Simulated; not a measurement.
Trial structure: Hydrogen cyanide, multiplicity 3.

```xyz
3

C     -0.0455     0.0181    -0.0242
N      1.1084    -0.0042    -0.0011
H     -1.0628    -0.0139     0.0253
```
Charge 0, spin multiplicity 3.

Problem. Describe the outcome of relaxing it with CAM-B3LYP/def2-TZVP, unrestricted as run.

Solution. After 9 energy evaluations the energy has fallen by 43.0 kcal/mol and the intended bonds are there. The end point (Cs): minimum.

Final geometry:
```xyz
3

C     -0.0725     0.2290    -0.3093
N      1.0745    -0.1030     0.1327
H     -1.0019    -0.1260     0.1765
```

At this level the state lies 108.5 kcal/mol above the end found at multiplicity 1. At the end point <S²> = 2.00. Bonds are judged by distance (1.2 times the sum of covalent radii, 1.32 for bridging hydrogen, 1.5 where pieces are held stiffly; atoms across a flat four-ring of two O, N, S or halogen bridges, and doubly bridged s-block atoms, are not joined).
